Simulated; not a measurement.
## Molecular dynamics of CH₇FSi

Input file:

```yaml
crystal:
  periodic: [false, false, false]
  atoms:
    - { symbol: Si, position_ang: [-0.246557, 0.104922, 0.035437] }
    - { symbol: C, position_ang: [-0.036286, -0.001175, 2.177944] }
    - { symbol: H, position_ang: [-0.698431, -0.032605, 3.06137] }
    - { symbol: H, position_ang: [0.565947, -0.911278, 2.220049] }
    - { symbol: H, position_ang: [0.596864, 0.879195, 2.306471] }
    - { symbol: H, position_ang: [1.255889, 0.083517, 0.030924] }
    - { symbol: H, position_ang: [-0.533376, 1.413435, -0.599802] }
    - { symbol: H, position_ang: [-0.570251, -1.129504, -0.719184] }
    - { symbol: F, position_ang: [-2.070131, 0.098821, 0.729236] }
    - { symbol: H, position_ang: [-1.252869, 0.04697, 1.580757] }
basis:
  gaussian: { orbitals: "6-31G*" }
hamiltonian:
  xc: b3lyp
md:
  timestep: 0.5
  n_steps: 200
  ensemble: nve
  temperature: 100.0
  initial_velocities: maxwell_boltzmann
  seed: 11521
```

Command:

```bash
$ dft run input.yaml --threads 1 --pin off --max-ram 2048MiB --backend cpu --events-out ev --progress --plain --runs-dir out
```

It starts at the highest image of a converged band. Of that band: Neighbouring images differ by up to 1.9 eV, so the band resolves the path poorly. A vibrational analysis at the climbing image gives one clearly imaginary mode, 1121i cm⁻¹: a first-order saddle point.

Output, in part (one step line in 4, the closing report, with atoms numbered from 0):

```
md step     0: t =     0.00 fs  T =   100.0 K  F+E_penalty+E_count = -11743.91117897 eV  E_kin = 0.103408 eV  conserved = -11743.80777097 eV  (23 SCF iters)
md step     4: t =     2.00 fs  T =    76.0 K  F+E_penalty+E_count = -11743.88598306 eV  E_kin = 0.078545 eV  conserved = -11743.80743802 eV  (22 SCF iters)
md step     8: t =     4.00 fs  T =    57.3 K  F+E_penalty+E_count = -11743.86674598 eV  E_kin = 0.059297 eV  conserved = -11743.80744901 eV  (22 SCF iters)
md step    12: t =     6.00 fs  T =    49.9 K  F+E_penalty+E_count = -11743.85916854 eV  E_kin = 0.051630 eV  conserved = -11743.80753833 eV  (22 SCF iters)
md step    16: t =     8.00 fs  T =    42.0 K  F+E_penalty+E_count = -11743.85084197 eV  E_kin = 0.043482 eV  conserved = -11743.80735985 eV  (22 SCF iters)
md step    20: t =    10.00 fs  T =    56.2 K  F+E_penalty+E_count = -11743.86568709 eV  E_kin = 0.058072 eV  conserved = -11743.80761507 eV  (24 SCF iters)
md step    24: t =    12.00 fs  T =    57.1 K  F+E_penalty+E_count = -11743.86641229 eV  E_kin = 0.059030 eV  conserved = -11743.80738217 eV  (23 SCF iters)
md step    28: t =    14.00 fs  T =    80.3 K  F+E_penalty+E_count = -11743.89043816 eV  E_kin = 0.083023 eV  conserved = -11743.80741509 eV  (25 SCF iters)
md step    32: t =    16.00 fs  T =   121.3 K  F+E_penalty+E_count = -11743.93310537 eV  E_kin = 0.125480 eV  conserved = -11743.80762535 eV  (25 SCF iters)
md step    36: t =    18.00 fs  T =   151.0 K  F+E_penalty+E_count = -11743.96348175 eV  E_kin = 0.156173 eV  conserved = -11743.80730832 eV  (24 SCF iters)
md step    40: t =    20.00 fs  T =   223.9 K  F+E_penalty+E_count = -11744.03900480 eV  E_kin = 0.231537 eV  conserved = -11743.80746815 eV  (24 SCF iters)
md step    44: t =    22.00 fs  T =   317.3 K  F+E_penalty+E_count = -11744.13565859 eV  E_kin = 0.328068 eV  conserved = -11743.80759058 eV  (24 SCF iters)
md step    48: t =    24.00 fs  T =   406.5 K  F+E_penalty+E_count = -11744.22778511 eV  E_kin = 0.420368 eV  conserved = -11743.80741665 eV  (24 SCF iters)
md step    52: t =    26.00 fs  T =   517.4 K  F+E_penalty+E_count = -11744.34268066 eV  E_kin = 0.535071 eV  conserved = -11743.80760957 eV  (24 SCF iters)
md step    56: t =    28.00 fs  T =   624.0 K  F+E_penalty+E_count = -11744.45276382 eV  E_kin = 0.645306 eV  conserved = -11743.80745787 eV  (24 SCF iters)
md step    60: t =    30.00 fs  T =   750.4 K  F+E_penalty+E_count = -11744.58357099 eV  E_kin = 0.776012 eV  conserved = -11743.80755891 eV  (24 SCF iters)
md step    64: t =    32.00 fs  T =   870.9 K  F+E_penalty+E_count = -11744.70847026 eV  E_kin = 0.900625 eV  conserved = -11743.80784488 eV  (24 SCF iters)
md step    68: t =    34.00 fs  T =   944.0 K  F+E_penalty+E_count = -11744.78365409 eV  E_kin = 0.976210 eV  conserved = -11743.80744447 eV  (24 SCF iters)
md step    72: t =    36.00 fs  T =  1030.6 K  F+E_penalty+E_count = -11744.87340242 eV  E_kin = 1.065688 eV  conserved = -11743.80771446 eV  (23 SCF iters)
md step    76: t =    38.00 fs  T =  1094.0 K  F+E_penalty+E_count = -11744.93885717 eV  E_kin = 1.131265 eV  conserved = -11743.80759170 eV  (23 SCF iters)
md step    80: t =    40.00 fs  T =  1143.5 K  F+E_penalty+E_count = -11744.99009034 eV  E_kin = 1.182499 eV  conserved = -11743.80759147 eV  (23 SCF iters)
md step    84: t =    42.00 fs  T =  1189.8 K  F+E_penalty+E_count = -11745.03805422 eV  E_kin = 1.230400 eV  conserved = -11743.80765437 eV  (23 SCF iters)
md step    88: t =    44.00 fs  T =  1223.6 K  F+E_penalty+E_count = -11745.07291096 eV  E_kin = 1.265272 eV  conserved = -11743.80763932 eV  (23 SCF iters)
md step    92: t =    46.00 fs  T =  1246.7 K  F+E_penalty+E_count = -11745.09674537 eV  E_kin = 1.289199 eV  conserved = -11743.80754644 eV  (23 SCF iters)
md step    96: t =    48.00 fs  T =  1263.1 K  F+E_penalty+E_count = -11745.11385646 eV  E_kin = 1.306131 eV  conserved = -11743.80772569 eV  (23 SCF iters)
md step   100: t =    50.00 fs  T =  1263.3 K  F+E_penalty+E_count = -11745.11362760 eV  E_kin = 1.306368 eV  conserved = -11743.80725956 eV  (24 SCF iters)
md step   104: t =    52.00 fs  T =  1321.2 K  F+E_penalty+E_count = -11745.17386199 eV  E_kin = 1.366205 eV  conserved = -11743.80765717 eV  (23 SCF iters)
md step   108: t =    54.00 fs  T =  1374.2 K  F+E_penalty+E_count = -11745.22870701 eV  E_kin = 1.421067 eV  conserved = -11743.80764003 eV  (23 SCF iters)
md step   112: t =    56.00 fs  T =  1406.6 K  F+E_penalty+E_count = -11745.26210116 eV  E_kin = 1.454514 eV  conserved = -11743.80758715 eV  (22 SCF iters)
md step   116: t =    58.00 fs  T =  1429.8 K  F+E_penalty+E_count = -11745.28623439 eV  E_kin = 1.478534 eV  conserved = -11743.80770034 eV  (22 SCF iters)
md step   120: t =    60.00 fs  T =  1429.7 K  F+E_penalty+E_count = -11745.28600380 eV  E_kin = 1.478455 eV  conserved = -11743.80754866 eV  (23 SCF iters)
md step   124: t =    62.00 fs  T =  1429.8 K  F+E_penalty+E_count = -11745.28611274 eV  E_kin = 1.478504 eV  conserved = -11743.80760913 eV  (23 SCF iters)
md step   128: t =    64.00 fs  T =  1417.3 K  F+E_penalty+E_count = -11745.27323380 eV  E_kin = 1.465602 eV  conserved = -11743.80763149 eV  (23 SCF iters)
md step   132: t =    66.00 fs  T =  1388.5 K  F+E_penalty+E_count = -11745.24331890 eV  E_kin = 1.435865 eV  conserved = -11743.80745413 eV  (22 SCF iters)
md step   136: t =    68.00 fs  T =  1376.7 K  F+E_penalty+E_count = -11745.23125041 eV  E_kin = 1.423636 eV  conserved = -11743.80761452 eV  (23 SCF iters)
md step   140: t =    70.00 fs  T =  1354.2 K  F+E_penalty+E_count = -11745.20800893 eV  E_kin = 1.400374 eV  conserved = -11743.80763512 eV  (23 SCF iters)
md step   144: t =    72.00 fs  T =  1322.8 K  F+E_penalty+E_count = -11745.17518814 eV  E_kin = 1.367915 eV  conserved = -11743.80727311 eV  (24 SCF iters)
md step   148: t =    74.00 fs  T =  1332.9 K  F+E_penalty+E_count = -11745.18599340 eV  E_kin = 1.378326 eV  conserved = -11743.80766782 eV  (24 SCF iters)
md step   152: t =    76.00 fs  T =  1335.7 K  F+E_penalty+E_count = -11745.18867012 eV  E_kin = 1.381247 eV  conserved = -11743.80742263 eV  (25 SCF iters)
md step   156: t =    78.00 fs  T =  1358.9 K  F+E_penalty+E_count = -11745.21288093 eV  E_kin = 1.405227 eV  conserved = -11743.80765370 eV  (26 SCF iters)
md step   160: t =    80.00 fs  T =  1369.0 K  F+E_penalty+E_count = -11745.22313022 eV  E_kin = 1.415612 eV  conserved = -11743.80751818 eV  (26 SCF iters)
md step   164: t =    82.00 fs  T =  1378.5 K  F+E_penalty+E_count = -11745.23297755 eV  E_kin = 1.425497 eV  conserved = -11743.80748041 eV  (23 SCF iters)
md step   168: t =    84.00 fs  T =  1403.2 K  F+E_penalty+E_count = -11745.25869389 eV  E_kin = 1.451038 eV  conserved = -11743.80765592 eV  (24 SCF iters)
md step   172: t =    86.00 fs  T =  1411.4 K  F+E_penalty+E_count = -11745.26719293 eV  E_kin = 1.459508 eV  conserved = -11743.80768456 eV  (24 SCF iters)
md step   176: t =    88.00 fs  T =  1398.7 K  F+E_penalty+E_count = -11745.25376673 eV  E_kin = 1.446335 eV  conserved = -11743.80743132 eV  (22 SCF iters)
md step   180: t =    90.00 fs  T =  1393.5 K  F+E_penalty+E_count = -11745.24876018 eV  E_kin = 1.440948 eV  conserved = -11743.80781195 eV  (24 SCF iters)
md step   184: t =    92.00 fs  T =  1348.4 K  F+E_penalty+E_count = -11745.20184190 eV  E_kin = 1.394381 eV  conserved = -11743.80746118 eV  (23 SCF iters)
md step   188: t =    94.00 fs  T =  1321.6 K  F+E_penalty+E_count = -11745.17419900 eV  E_kin = 1.366665 eV  conserved = -11743.80753380 eV  (24 SCF iters)
md step   192: t =    96.00 fs  T =  1308.6 K  F+E_penalty+E_count = -11745.16077237 eV  E_kin = 1.353221 eV  conserved = -11743.80755185 eV  (22 SCF iters)
md step   196: t =    98.00 fs  T =  1298.4 K  F+E_penalty+E_count = -11745.15012072 eV  E_kin = 1.342658 eV  conserved = -11743.80746283 eV  (22 SCF iters)
md step   200: t =   100.00 fs  T =  1303.7 K  F+E_penalty+E_count = -11745.15584338 eV  E_kin = 1.348178 eV  conserved = -11743.80766523 eV  (23 SCF iters)
Total energy: -11745.15607201 eV, -431.6265244935 hartree
Atom 0 at     0.715720     0.130970     0.065747 Å, force    -0.649411    -0.254684    -1.771601 eV/Å
Atom 1 at     0.772989     0.026433     1.862122 Å, force     0.313310    -0.242588     1.088653 eV/Å
Atom 2 at    -0.201212     0.233758     2.310200 Å, force     0.071273     0.014515     0.196364 eV/Å
Atom 3 at     1.080590    -1.010461     2.090065 Å, force    -0.106208     0.361244     0.265375 eV/Å
Atom 4 at     1.531951     0.721985     2.222603 Å, force     0.007388    -0.011562     0.463785 eV/Å
Atom 5 at     2.008996    -0.294188    -0.514404 Å, force     0.144482    -0.062806    -0.128693 eV/Å
Atom 6 at     0.367878     1.449481    -0.513399 Å, force     0.044626     0.249803     0.086633 eV/Å
Atom 7 at    -0.373560    -0.788551    -0.383493 Å, force     0.130914    -0.057308    -0.198733 eV/Å
Atom 8 at    -4.053301     0.040377     1.021614 Å, force    -0.026917     0.044635    -0.758959 eV/Å
Atom 9 at    -4.126948     0.084516     0.077132 Å, force     0.070543    -0.041249     0.757177 eV/Å
Dipole moment:    -0.001020     0.029708    -0.173531 e Å
```

The run went to its last step. The conserved energy stayed within 0.053 meV per atom of its start (net change 0.011 meV per atom), so the integration is sound. The kinetic energy rose, since the run started high on the potential surface and went downhill. It ends in pieces (CH6Si + FH), so much of that is their flight and rotation, not heat. A run of 0.1 ps of so small a system gives no equilibrium averages. The orbitals stay closed-shell, which can raise the energy where a bond breaks towards radicals; this wasn't checked here.

Between its relaxed ends the band would form Si1–F9, C2–H10 and break Si1–C2, F9–H10. These pairs go: Si1–F9 1.95 → 4.86 Å, C2–H10 1.36 → 5.22 Å, Si1–C2 2.16 → 1.80 Å, F9–H10 1.18 → 0.95 Å. In the last frame they stand as before the step (other bonds may differ from the relaxed reactants and products). It ends as CH6Si + FH. Pairs count as bonded within 1.25 times the sum of covalent radii (0.12 Å more for H–H).

Last frame:

```xyz
10
Properties=species:S:1:pos:R:3
Si 0.716 0.131 0.066
C 0.773 0.026 1.862
H -0.201 0.234 2.310
H 1.081 -1.010 2.090
H 1.532 0.722 2.223
H 2.009 -0.294 -0.514
H 0.368 1.450 -0.513
H -0.374 -0.789 -0.384
F -4.053 0.040 1.022
H -4.127 0.085 0.077
```

Time of the run: 6.9 min on 1 thread of Arm Neoverse V2 (shared host), peak memory 0.11 GiB.
